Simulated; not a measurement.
Job for the program: R-PBE/def2-TZVPPD on C2H3N (SMILES CC#N) with ghost functions, monomers drawn apart or pushed together. Files ending in .json are basis or fitting sets from the Basis Set Exchange.

Input:
```yaml
crystal:
  periodic: [false, false, false]
  atoms:
    - {symbol: C, position_ang: [-1.38199256, -0.08271575, 3.45481813]}
    - {symbol: C, position_ang: [0.06298069, -0.00235503, 3.32149542]}
    - {symbol: N, position_ang: [1.20461446, 0.06134869, 3.20343637]}
    - {symbol: H, position_ang: [-1.81987934, 0.91296194, 3.38407613]}
    - {symbol: H, position_ang: [-1.79271801, -0.70377825, 2.65856937]}
    - {symbol: H, position_ang: [-1.64855423, -0.51900037, 4.41748914]}
basis:
  gaussian:
    orbitals: def2-TZVPPD.json
    ghost_atoms:
      - {symbol: Si, position_ang: [0.18319018, 0.13841816, 0.10814634]}
      - {symbol: H, position_ang: [-0.21476420, 0.16738880, -1.31923529]}
      - {symbol: H, position_ang: [-0.23661418, -1.15587201, 0.69274846]}
      - {symbol: H, position_ang: [-0.51448566, 1.23481046, 0.81859879]}
      - {symbol: H, position_ang: [1.64530193, 0.30294759, 0.22479007]}
hamiltonian:
  xc: {name: PBE}
scf: {lower_state_search: off}
```

What total energy does the run end on?

-132.6363 hartree.
